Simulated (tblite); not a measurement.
Species: C3H6O (charge +1 and doublet state).
Atom-mapped SMILES: `[CH2+:1][CH:2][CH2:3][OH:4]` (hydrogens: H5, H6 on C1; H7 on C2; H8, H9 on C3; H10 on O4)

Structure used (GFN2-xTB), in Å, numbered top down from 1:
```
atom  x, y, z in Å
C1     1.495    0.532    0.355
C2     0.145    0.495    0.266
C3    -0.576   -0.615   -0.359
O4    -1.928   -0.613   -0.403
H5     2.121   -0.254   -0.041
H6     1.999    1.358    0.831
H7    -0.442    1.314    0.670
H8    -0.249   -1.596    0.076
H9    -0.197   -0.784   -1.401
H10   -2.360    0.167   -0.016
```

Calculated harmonic vibrations of the isolated species, GFN2-xTB (tblite), most abundant isotopes, no scaling. This tight-binding method is rough: wavenumbers can miss measured ones by several per cent, in bad cases by 10 to 20. One conformer, not necessarily the lowest. Open shells enter through the occupations alone, without spin polarisation, and single modes of such species can be off by tens of per cent.

Harmonic wavenumbers (cm⁻¹): 117.9, 237.9, 297.4, 473.5, 503.8, 620.2, 896.1, 900.9, 939.9, 1025.5, 1052.6, 1141.8, 1182.5, 1230.1, 1249.5, 1288.8, 1364.0, 1555.6, 2584.1, 2692.9, 3039.0, 3085.2, 3122.5, 3391.6.

A = 36220, B = 4204, C = 3849 MHz; mass 58.042 u (most abundant isotopes); point group Cs, symmetry number 1; spin multiplicity 2.

Problem. What is the zero-point energy?

Solution. Half the sum of the wavenumbers: 16997 cm⁻¹ = 48.60 kcal/mol.

Problem. Entropy at 273.15 K, 1 bar (ideal gas, RRHO, classical rotation)?

Solution. Translation 37.69, rotation 23.56, vibration 7.95, spin (R ln 2) 1.38: S = 70.6 cal/(mol K).

Problem. And Cp and H(273.15 K) − H(0)?

Solution. Cp = 18.92 cal/(mol K), of which vibrations give 10.97 (their classical limit is 24 R = 47.7); H(273.15 K) − H(0) = 3.48 kcal/mol without the zero-point energy, 1.31 from vibrations.

Problem. Blend soft modes into free rotors: weight 1/[1 + (100 cm⁻¹/ν̃)⁴] for the oscillator and the rest for a rotor with moment μB/(μ + B), μ = h/(8π²ν), B = 10⁻⁴⁴ kg m². What vibrational entropy results?

Solution. 7.84 cal/(mol K) in place of 7.95, which changes −T·S at 273.15 K by +0.03 kcal/mol.

Problem. How do the functions run with temperature in this model?

Solution. 
| T (K) | S (cal/(mol K)) | Cp (cal/(mol K)) | H − H(0) (kcal/mol) | G − H(0) (kcal/mol) | ln q(vib) |
| --- | --- | --- | --- | --- | --- |
| 100 | 56.3 | 11.1 | 0.91 | -4.72 | 0.25 |
| 200 | 65.3 | 15.4 | 2.23 | -10.82 | 0.96 |
| 300 | 72.4 | 20.3 | 4.01 | -17.71 | 1.82 |
| 500 | 85.0 | 29.2 | 9.00 | -33.48 | 3.76 |
| 800 | 100.8 | 37.9 | 19.19 | -61.42 | 6.83 |
| 1000 | 109.6 | 41.7 | 27.16 | -82.48 | 8.80 |

q(vib) and H(0) count from the zero-point level.

Hindered rotation and anharmonicity are outside this model. Other conformers, if any are populated, would add a mixing term that is left out.

The run took 0.14 s on one thread of an Arm Neoverse V1, no GPU, shared host with 32 logical CPUs at a one-minute load of 30. This covers the Hessian and the dipole derivatives.
